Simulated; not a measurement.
# Molecular dynamics of BFH$_{3}$N

Input file:

```yaml
crystal:
  periodic: [false, false, false]
  atoms:
    - { symbol: B, position_ang: [-0.062981, 0.017013, -0.042974] }
    - { symbol: F, position_ang: [-0.007934, -0.463938, 1.209323] }
    - { symbol: H, position_ang: [0.933072, 0.45102, -0.542085] }
    - { symbol: "N", position_ang: [-1.275541, 0.00221, -0.736794] }
    - { symbol: H, position_ang: [-2.132512, -0.358346, -0.338789] }
    - { symbol: H, position_ang: [-1.368503, 0.352042, -1.678682] }
basis:
  gaussian: { orbitals: "6-31G*" }
hamiltonian:
  xc: b3lyp
md:
  timestep: 0.5
  n_steps: 300
  ensemble: nve
  temperature: 3000.0
  initial_velocities: maxwell_boltzmann
  seed: 594874
  masses: [{ species: H, mass: 10.0 }]
```

Command:

```bash
$ dft run input.yaml --threads 1 --pin off --max-ram 2048MiB --backend cpu --events-out ev --progress --plain --runs-dir out
```

It starts from a relaxed structure.

Output, in part (step lines, the closing report, with atoms numbered from 0):

```
md step     0: t =     0.00 fs  T =  3000.0 K  F+E_penalty+E_count = -4934.68627621 eV  E_kin = 1.551120 eV  conserved = -4933.13515622 eV  (21 SCF iters)
md step     1: t =     0.50 fs  T =  2973.2 K  F+E_penalty+E_count = -4934.67239281 eV  E_kin = 1.537245 eV  conserved = -4933.13514815 eV  (22 SCF iters)
md step     2: t =     1.00 fs  T =  2894.6 K  F+E_penalty+E_count = -4934.63166472 eV  E_kin = 1.496647 eV  conserved = -4933.13501795 eV  (22 SCF iters)
md step     3: t =     1.50 fs  T =  2768.8 K  F+E_penalty+E_count = -4934.56635428 eV  E_kin = 1.431584 eV  conserved = -4933.13477032 eV  (22 SCF iters)
md step     4: t =     2.00 fs  T =  2603.6 K  F+E_penalty+E_count = -4934.48056579 eV  E_kin = 1.346146 eV  conserved = -4933.13441951 eV  (23 SCF iters)
md step     5: t =     2.50 fs  T =  2409.9 K  F+E_penalty+E_count = -4934.38000497 eV  E_kin = 1.246014 eV  conserved = -4933.13399097 eV  (23 SCF iters)
md step     6: t =     3.00 fs  T =  2201.1 K  F+E_penalty+E_count = -4934.27156625 eV  E_kin = 1.138045 eV  conserved = -4933.13352092 eV  (23 SCF iters)
md step     7: t =     3.50 fs  T =  1991.5 K  F+E_penalty+E_count = -4934.16275368 eV  E_kin = 1.029699 eV  conserved = -4933.13305445 eV  (24 SCF iters)
[... lines left out ...]
md step   297: t =   148.50 fs  T =  1172.8 K  F+E_penalty+E_count = -4933.73952364 eV  E_kin = 0.606359 eV  conserved = -4933.13316495 eV  (24 SCF iters)
md step   298: t =   149.00 fs  T =  1152.8 K  F+E_penalty+E_count = -4933.72903339 eV  E_kin = 0.596041 eV  conserved = -4933.13299201 eV  (24 SCF iters)
md step   299: t =   149.50 fs  T =  1141.9 K  F+E_penalty+E_count = -4933.72327770 eV  E_kin = 0.590426 eV  conserved = -4933.13285145 eV  (23 SCF iters)
md step   300: t =   150.00 fs  T =  1144.4 K  F+E_penalty+E_count = -4933.72447280 eV  E_kin = 0.591718 eV  conserved = -4933.13275470 eV  (22 SCF iters)
Total energy: -4933.72462246 eV, -181.3110356768 hartree
Atom 0 at    -0.037329    -0.036790    -0.031307 Å, force    -2.550540     0.473794    -4.404596 eV/Å
Atom 1 at    -0.012554    -0.465429     1.135621 Å, force     0.206251    -1.747646     4.776848 eV/Å
Atom 2 at     0.858786     0.547479    -0.422548 Å, force     1.334561     0.724785    -0.814783 eV/Å
Atom 3 at    -1.238846    -0.316268    -0.855297 Å, force    -1.325485     1.890305     2.305352 eV/Å
Atom 4 at    -2.132529    -0.013468    -0.328034 Å, force     1.501026    -1.772075    -0.047544 eV/Å
Atom 5 at    -1.364552     0.417792    -1.515577 Å, force     0.834188     0.430838    -1.815277 eV/Å
Dipole moment:    -0.185764     0.337889    -0.056000 e Å
```

The steps, from the saved trajectory:

```
time (fs)  T (K)  potential energy less start (eV)  conserved less start (meV/atom)
        0   3000                             0.000                             0.00
        5   1491                             0.783                             0.50
       10   1530                             0.761                             0.15
       15    633                             1.226                             0.43
       20   1322                             0.869                             0.30
       25   1927                             0.556                             0.21
       30   1701                             0.673                             0.28
       35   1226                             0.919                             0.29
       40    724                             1.178                             0.30
       45   1018                             1.027                             0.34
       50   1677                             0.686                             0.35
       55   2583                             0.216                             0.19
       60   2079                             0.479                             0.43
       65   2023                             0.506                             0.22
       70   1025                             1.024                             0.41
       75   1208                             0.929                             0.38
       80   1979                             0.528                             0.08
       85    853                             1.113                             0.51
       90   1201                             0.931                             0.22
       95    606                             1.241                             0.43
      100   1471                             0.793                             0.34
      105   2288                             0.369                             0.20
      110   2470                             0.275                             0.19
      115   1974                             0.533                             0.41
      120   1868                             0.587                             0.27
      125   1548                             0.753                             0.34
      130   1417                             0.821                             0.33
      135   1214                             0.925                             0.25
      140    449                             1.322                             0.46
      145   1135                             0.966                             0.21
      150   1144                             0.962                             0.40
```

All steps were run. The conserved energy stayed within 0.54 meV per atom of its start (net change 0.4 meV per atom), so the integration is sound. Over the second half the temperature averaged 0.48 of the 3000 K drawn at the start: a run that starts near a minimum puts about half its kinetic energy into the potential. A run of 0.15 ps of so small a system gives no equilibrium averages.

The same pairs are bonded in the first frame and the last. Pairs count as bonded within 1.25 times the sum of covalent radii (0.12 Å more for H–H).

Last frame:

```xyz
6
Properties=species:S:1:pos:R:3
B -0.037 -0.037 -0.031
F -0.013 -0.465 1.136
H 0.859 0.547 -0.422
N -1.239 -0.316 -0.855
H -2.132 -0.013 -0.328
H -1.365 0.418 -1.516
```

Time of the run: 5.1 min on 1 thread of Arm Neoverse V1, with other jobs on the host, peak memory 0.078 GiB.
